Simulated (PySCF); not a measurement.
CH$_{5}$N, charge -1, doublet, at the geometry of the source list (a state made from the parent by changing its charge; the spin is typed, not shown lowest) (in this run its highest filled SCF level lies above zero, so its values depend strongly on the basis, on diffuse functions most of all). Base run: R2SCAN/STO-3G run with PySCF.

Here is a job for PySCF.
```python
from pyscf import gto, scf, dft

mol = gto.Mole()
mol.atom = '''
    C    -0.565000    0.096500   -0.018100
    N     0.849000   -0.091100   -0.300400
    H    -1.134500   -0.618800   -0.610700
    H    -0.849600    1.101900   -0.327200
    H    -0.839000   -0.032200    1.039000
    H     1.137700   -1.024500   -0.022500
    H     1.401400    0.568200    0.239900
'''
mol.basis = 'sto-3g'
mol.charge = -1
mol.spin = 1
mol.verbose = 4
mol.build()

mf = dft.UKS(mol)
mf.xc = 'r2scan'
mf.kernel()
```

The base run was repeated with changes; each row names its change, and settings that it needs were set with it.

| change | ΔE vs base (µEh) | grid points | electrons on the grid |
|---|---|---|---|
| base | 0.0 | 77064 | 18.99998 |
| grids.level = 2 | -70.2 | 49064 | 18.99998 |
| grids.prune = off | 1.8 | 120800 | 18.99998 |
| grids.atom_grid = (75, 302) | 0.1 | 102216 | 18.99998 |
| grids.radi_method = gauss_chebyshev | -21.1 | 75696 | 18.99998 |
| grids.prune = dft.gen_grid.treutler_prune | 2.8 | 65976 | 18.99999 |
| grids.level = 4 | -47.4 | 135024 | 19.00000 |
| grids.radi_method = mura_knowles | -42.6 | 74256 | 18.99998 |
| grids.becke_scheme = stratmann | -0.8 | 77064 | 18.99998 |
| small_rho_cutoff = 0 | 0.0 | 77064 | 18.99998 |
| grids.prune = dft.gen_grid.sg1_prune | 20.6 | 34224 | 18.99983 |

Open shells are given as the SCF converged; they aren't shown to be the lowest states, and a large step between rows can be another state.
